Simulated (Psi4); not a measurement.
**One shape, several levels: [S2]−**

We compute a comparison of 3 runs (UB3LYP/6-31G*, UB97-2-D3(BJ)/aug-cc-pVDZ, USCS-MP2/jun-cc-pVTZ) of [S2]−. 

The calculation is run with Psi4 1.11.

9 further runs of the same task are left out: 8 that didn't finish, 1 set aside as unsound or not needed.

**1. The molecule**

[S2]−: 2 atoms, total charge -1, spin state doublet. The coordinates come from a GFN2-xTB relaxation.

Bond lengths: S1–S2 1.977 Å.

**2. Energy and gradient at UB3LYP/6-31G(d) (spherical functions) (run 1)**

The input, run.py:

```python
import psi4

psi4.set_memory('1600 MB')
psi4.set_num_threads(1)
psi4.set_output_file('s2.out', False)

m = psi4.geometry("""
-1 2
S
S 1 1.977451
symmetry c1
no_reorient
no_com
""")

psi4.set_options({
    'reference': 'uks',
    'puream': True,
    'e_convergence': 1e-09,
    'd_convergence': 1e-08,
    'scf_type': 'pk',
    'dft_radial_points': 99,
    'dft_spherical_points': 590,
    'maxiter': 200,
})

e_tot, wfn = psi4.gradient('b3lyp/6-31G*', return_wfn=True)
psi4.oeprop(wfn, 'LOWDIN_CHARGES', 'MULLIKEN_CHARGES', 'QUADRUPOLE', title='B3LYP')
print('gradient / Eh bohr^-1')
print(e_tot.np.round(6))
print(f'energy = {wfn.energy():.10f} Eh')
```

Run with:

```
$ python run.py
```

s2.out:

```text
[...]
  Running in c1 symmetry.
[...]
  Nuclear repulsion =   68.507065880024328
[...]
  Multiplicity = 2
[...]
  Nalpha       = 17
  Nbeta        = 16
[...]
    Number of basis functions: 36
[...]
   @UKS iter   1:  -796.31577380732529   -2.23285e-01   9.23014e-03 DIIS/ADIIS
[...]
   @UKS iter   9:  -796.40820318438159   -4.54747e-13   1.04784e-09 DIIS
[...]
   @S^2 Observed:                7.522660149E-01
[...]
    Orbital Energies [Eh]
    ---------------------
    Alpha Occupied:
       1A    -88.621879     2A    -88.621833     3A     -7.698454
       4A     -7.698421     5A     -5.662336     6A     -5.662081
       7A     -5.662069     8A     -5.661951     9A     -5.652010
      10A     -5.652002    11A     -0.544424    12A     -0.355009
      13A     -0.125741    14A     -0.106485    15A     -0.081430
      16A      0.010692    17A      0.037844
    Alpha Virtual:
      18A      0.223569    19A      0.484157    20A      0.510876
      21A      0.559184    22A      0.561612    23A      0.578867
      24A      0.598783    25A      0.615432    26A      0.704511
[...]
  @UKS Final Energy:  -796.40820318438159
   => Energetics <=
    Nuclear Repulsion Energy =             68.5070658800243280
    One-Electron Energy =               -1244.8631302691542260
    Two-Electron Energy =                 421.5515242403448042
    DFT Exchange-Correlation Energy =     -41.6036630355964121
    Empirical Dispersion Energy =           0.0000000000000000
    VV10 Nonlocal Energy =                  0.0000000000000000
    Total Energy =                       -796.4082031843813638
[...]
  -Total Gradient:
     Atom            X                  Y                   Z
    ------   -----------------  -----------------  -----------------
       1        0.000000000000     0.000000000000     0.030847237252
       2        0.000000000000     0.000000000000    -0.030847237251
[...]
 Multipole Moments:
 ------------------------------------------------------------------------------------
     Multipole            Electronic (a.u.)      Nuclear  (a.u.)        Total (a.u.)
 ------------------------------------------------------------------------------------
 L = 1.  Multiply by 2.5417464519 to convert [e a0] to [Debye]
 Dipole X            :         -0.0000000            0.0000000           -0.0000000
 Dipole Y            :         -0.0000000            0.0000000           -0.0000000
 Dipole Z            :         -0.0000000           -0.0000000           -0.0000000
 Magnitude           :                                                    0.0000000
 L = 2.  Multiply by 1.3450342976 to convert [e a0^2] to [Debye ang]
 Quadrupole XX       :        -23.7266905            0.0000000          -23.7266905
 Quadrupole XY       :         -0.4946643            0.0000000           -0.4946643
[...]
  Mulliken Charges: (a.u.)
   Center  Symbol    Alpha    Beta     Spin     Total
       1     S     8.50000  8.00000  0.50000 -0.50000
       2     S     8.50000  8.00000  0.50000 -0.50000
   Total alpha = 17.00000, Total beta = 16.00000, Total charge = -1.00000
  Lowdin Charges: (a.u.)
   Center  Symbol    Alpha    Beta     Spin     Total
       1     S     8.50000  8.00000  0.50000 -0.50000
       2     S     8.50000  8.00000  0.50000 -0.50000
  Total alpha = 17.00000, Total beta = 16.00000, Total charge = -1.00000
```

On the terminal:

```text
gradient / Eh bohr^-1
[[ 0.        0.        0.030847]
 [ 0.        0.       -0.030847]]
energy = -796.4082031844 Eh
```

It took 4.8 s on 1 thread of AMD EPYC 7B13 (Zen 3), shared host; peak memory 0.31 GiB.

**3. A single-point energy at UB97-2-D3(BJ)/aug-cc-pVDZ (IEF-PCM acetonitrile) (run 2)**

The input, input.inp:

```
memory 1600 MB

molecule {
  -1 2
  S
  S 1 1.977451
  symmetry c1
}

set reference uks
set scf_type pk
set dft_pruning_scheme none
set pcm true

pcm = {
  Units = Angstrom
  Medium {
    SolverType = IEFPCM
    Solvent = Acetonitrile
  }
  Cavity {
    Type = GePol
    RadiiSet = Bondi
    Scaling = True
    Area = 0.5
    Mode = Implicit
  }
}

energy('b97-2-d3bj/aug-cc-pVDZ')
```

Run with:

```
$ psi4 input.inp input.out -n 1
```

input.out:

```text
[...]
  Running in c1 symmetry.
[...]
  Nuclear repulsion =   68.507065880024328
[...]
  Multiplicity = 2
[...]
  Nalpha       = 17
  Nbeta        = 16
[...]
    Number of basis functions: 54
[...]
   @UKS iter   1:  -796.49927299182093   -3.35004e-01   6.56123e-03 ADIIS/DIIS
[...]
   @UKS iter   7:  -796.59423694722557   -1.20139e-08   3.05071e-07 DIIS
[...]
   @S^2 Observed:                7.546071406E-01
[...]
    Orbital Energies [Eh]
    ---------------------
    Alpha Occupied:
       1A    -88.856343     2A    -88.856342     3A     -7.945274
       4A     -7.945255     5A     -5.898928     6A     -5.898463
       7A     -5.898267     8A     -5.898234     9A     -5.888793
      10A     -5.888759    11A     -0.752764    12A     -0.562173
      13A     -0.329704    14A     -0.311066    15A     -0.290200
      16A     -0.191397    17A     -0.168700
    Alpha Virtual:
      18A      0.008018    19A      0.049743    20A      0.068398
      21A      0.068578    22A      0.081293    23A      0.091116
      24A      0.100802    25A      0.102116    26A      0.194476
[...]
  @UKS Final Energy:  -796.59423694722557
   => Energetics <=
    Nuclear Repulsion Energy =             68.5070658800243280
    One-Electron Energy =               -1244.7926469787553287
    Two-Electron Energy =                 420.9054755238158236
    DFT Exchange-Correlation Energy =     -41.1085849340902669
    Empirical Dispersion Energy =          -0.0117992833924771
    VV10 Nonlocal Energy =                  0.0000000000000000
    PCM Polarization Energy =              -0.0937471548276108
    Total Energy =                       -796.5942369472255677
[...]
 Multipole Moments:
 ------------------------------------------------------------------------------------
     Multipole            Electronic (a.u.)      Nuclear  (a.u.)        Total (a.u.)
 ------------------------------------------------------------------------------------
 L = 1.  Multiply by 2.5417464519 to convert [e a0] to [Debye]
 Dipole X            :          0.0000000            0.0000000            0.0000000
 Dipole Y            :         -0.0000000            0.0000000           -0.0000000
 Dipole Z            :         -0.0000000            0.0000000           -0.0000000
 Magnitude           :                                                    0.0000000
[...]
```

Standard output:

```text
S matrix is not positive-definite!
Consider changing the average area of the cavity finite elements.
Normally an error, this has been commuted to a warning via patch.
Please report this issue:

S matrix is not positive-definite!
Consider changing the average area of the cavity finite elements.
Normally an error, this has been commuted to a warning via patch.
Please report this issue:
```

Run time: 7.2 s. Hardware: 1 thread of AMD EPYC 7B13 (Zen 3), shared host; peak memory 0.37 GiB.

**4. A single-point energy at USCS-MP2/jun-cc-pVTZ (Cholesky decomposition) (run 3)**

The input, input.json:

```json
{
  "schema_name": "qcschema_input",
  "schema_version": 1,
  "molecule": {
    "schema_name": "qcschema_molecule",
    "schema_version": 2,
    "symbols": ["S", "S"],
    "geometry": [1.28227366, -1.08925704, -0.81258223, -1.28227366, 1.08925704, 0.81258223],
    "molecular_charge": -1,
    "molecular_multiplicity": 2,
    "fix_com": true,
    "fix_orientation": true
  },
  "driver": "energy",
  "model": {
    "method": "scs-mp2",
    "basis": "jun-cc-pVTZ"
  },
  "keywords": {
    "reference": "uhf",
    "scf_type": "cd",
    "freeze_core": true,
    "mp2_type": "df",
    "maxiter": 200,
    "damping_percentage": 30,
    "guess": "sap",
    "d_convergence": 1e-06
  }
}
```

Run with:

```
$ psi4 --qcschema input.json -n 1 --memory 1600MB
```

stdout:

```text
[...]
  Running in ci symmetry.
[...]
  Nuclear repulsion =   68.507049230666482
[...]
  Multiplicity = 2
[...]
  Nalpha       = 17
  Nbeta        = 16
[...]
    Number of basis functions: 86
[...]
   @UHF iter   1:  -794.83454325341859   -7.94835e+02   1.32643e-02 ADIIS/DIIS
[...]
   @UHF iter  51:  -795.12815978579272    5.18469e-09   5.92980e-08 DIIS/DAMP=30%
[...]
   @S^2 Observed:                7.815209672E-01
[...]
    Orbital Energies [Eh]
    ---------------------
    Alpha Occupied:
       1Ag   -91.743377     1Au   -91.743375     2Ag    -8.743093
       2Au    -8.742852     3Au    -6.431992     3Ag    -6.431953
       4Ag    -6.422500     4Au    -6.421884     5Au    -6.420593
       5Ag    -6.420551     6Ag    -0.813282     6Au    -0.589234
       7Au    -0.268110     7Ag    -0.260291     8Au    -0.233411
       8Ag    -0.130457     9Ag    -0.088161
    Alpha Virtual:
       9Au     0.177784    10Ag     0.229676    10Au     0.238256
      11Au     0.243667    11Ag     0.249826    12Ag     0.254958
      13Ag     0.296411    12Au     0.333686    13Au     0.416052
[...]
  @UHF Final Energy:  -795.12815978579272
   => Energetics <=
    Nuclear Repulsion Energy =             68.5070492306664818
    One-Electron Energy =               -1243.9346279698479520
    Two-Electron Energy =                 380.2994189533886811
    Total Energy =                       -795.1281597857927181
  UHF NO Occupations:
  HONO-2 :    7 Au 1.9976288
  HONO-1 :    8 Au 1.9890588
[...]
 Multipole Moments:
 ------------------------------------------------------------------------------------
     Multipole            Electronic (a.u.)      Nuclear  (a.u.)        Total (a.u.)
 ------------------------------------------------------------------------------------
 L = 1.  Multiply by 2.5417464519 to convert [e a0] to [Debye]
 Dipole X            :          0.0000000            0.0000000            0.0000000
 Dipole Y            :          0.0000000            0.0000000            0.0000000
 Dipole Z            :          0.0000000            0.0000000            0.0000000
 Magnitude           :                                                    0.0000000
[...]
	SCS-MP2 Total Energy (a.u.)        :  -795.45982761354901
	SOS-MP2 Total Energy (a.u.)        :  -795.43097155970622
	SCSN-MP2 Total Energy (a.u.)       :  -795.28051975008248
[...]
	SOS-PI-MP2 Total Energy (a.u.)     :  -795.48144018869186
[...]
	MP2 Total Energy (a.u.)            :  -795.46707109224894
[...]
```

The result, in JSON:

```text
{
 "driver": "energy",
 "model": {
  "method": "scs-mp2",
  "basis": "jun-cc-pVTZ"
 },
 "success": true,
 "return_result": -795.459827613549,
 "properties": {
  "calcinfo_nbasis": 86,
  "calcinfo_nmo": 86,
  "calcinfo_nalpha": 17,
  "calcinfo_nbeta": 16,
  "calcinfo_natom": 2,
  "nuclear_repulsion_energy": 68.50704923066648,
  "return_energy": -795.459827613549,
  "scf_one_electron_energy": -1243.934627969848,
  "scf_two_electron_energy": 380.2994189533887,
  "scf_dipole_moment": [0.0, 0.0, 0.0],
  "scf_total_energy": -795.1281597857927,
  "scf_iterations": 51,
  "mp2_same_spin_correlation_energy": -0.086568161528292,
  "mp2_opposite_spin_correlation_energy": -0.25234314492795407,
  "mp2_singles_energy": 0.0,
  "mp2_doubles_energy": -0.33891130645624606,
  "mp2_correlation_energy": -0.33891130645622525,
  "mp2_total_energy": -795.467071092249
 }
}
```

Run time: 11 s. Hardware: 1 thread of AMD EPYC 7B13 (Zen 3), shared host; peak memory 0.37 GiB.

**5. The series**

```csv
run,level,task,integration grid,energy (Eh),HOMO energy (eV),LUMO energy (eV),⟨S²⟩,wall time
1,UB3LYP/6-31G* (spherical functions),gradient,99 radial × 590 angular,-796.408203,1.24,2.85,0.752,4.8 s
2,UB97-2-D3(BJ)/aug-cc-pVDZ (IEF-PCM acetonitrile),energy,75 radial × 302 angular,-796.594237,-4.33,-2.59,0.755,7.2 s
3,USCS-MP2/jun-cc-pVTZ (Cholesky decomposition),energy,–,-795.459828,-2.03,4.84,0.782,11 s
```

**6. What came out**

| quantity | value |
| --- | --- |
| run 3: total energy | -795.45983 Eh |
| run 3: HOMO energy (Hartree–Fock orbitals) (highest over α and β) | -2.03 eV |
| run 3: LUMO energy (Hartree–Fock orbitals) (lowest over α and β) | 4.84 eV |
| run 3: correlation energy (10 core orbitals frozen) | -331.7 mEh |
| run 3: ⟨S²⟩ of the reference determinant | 0.782 |

**Reading.** Totals of different functionals can't be ranked against each other. In run 1 the HOMO lies above zero, so the outermost electron may be held by the basis alone. All runs together took 23 s, the longest 11 s.
